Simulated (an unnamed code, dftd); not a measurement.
Species: S2, charge 0, triplet. S2 (SMILES S=S, triplet).
B3LYP-D3(BJ)/def2-TZVP minimum from the unnamed code:
```xyz
2

S      0.0000     0.0000    -0.9518
S      0.0000     0.0000     0.9518
```
Charge 0, spin multiplicity 3.

Quantity: enthalpy of formation at 298 K (by atomisation, with harmonic B3LYP-D3(BJ) thermal terms and the atoms' measured values of the G2/97 table; no spin-orbit terms), in kJ/mol. UHF or UKS for unpaired electrons; spin-orbit terms are left out. Cores are frozen in correlated methods. Rows without X2C or -DK are non-relativistic. CBS(X,Y): correlation extrapolated as X^-3, Hartree-Fock from the larger set (Q,5: extrapolated as (X+1)exp(-9√X)). A bracket is a step between two methods taken in the basis named. Functionals run without relativity, which enters their misses. '+ core + X2C': CCSD(T) terms for core correlation (cc-pwCVTZ, 1s frozen past Ne) and scalar relativity (cc-pVTZ-DK). The UHF reference of S2 (S=S, triplet) is spin-contaminated (<S^2> up to 0.06 over the pure value in the sets run).

Compared with CCSD(T)/CBS(cc-pV(Q+d)Z,cc-pV(5+d)Z) + [CCSDT(Q) - CCSD(T)]/cc-pV(Q+d)Z + [CCSDTQ - CCSDT(Q)]/cc-pV(D+d)Z + core + X2C (unnamed code): 118.3 kJ/mol.

Costs are rough ratios of core time, to one figure, on one kind of shared machine, summed over the single points of the molecules; atoms, geometries and frequencies are left out. The first row took roughly 3 core seconds; short runs hold start-up time.

| level | program | cost relative to the first row | difference (kJ/mol) |
|---|---|---|---|
| B3LYP-D3(BJ)/def2-TZVPD | unnamed code + dftd3 | 1 | -3.9 |
| r2SCAN/def2-TZVPD | unnamed code | 1 | -29.7 |
| CCSD(T)/CBS(cc-pV(T+d)Z,cc-pV(Q+d)Z) | unnamed code | 20 | 5.6 |
| CCSD(T)/cc-pV(5+d)Z | unnamed code | 40 | 10.6 |
| CCSD(T)/CBS(cc-pV(T+d)Z,cc-pV(Q+d)Z) + core + X2C | unnamed code | 60 | 4.2 |
| CCSD(T)/CBS(cc-pV(Q+d)Z,cc-pV(5+d)Z) + [CCSDT(Q) - CCSD(T)]/cc-pV(T+d)Z + core + X2C | unnamed code | 200 | -0.2 |
| CCSDTQ/cc-pV(D+d)Z | unnamed code | 700 | 77.2 |

The dearest row costs roughly 700 times the first. Costs within a factor of two don't rank. The table holds for this case alone.
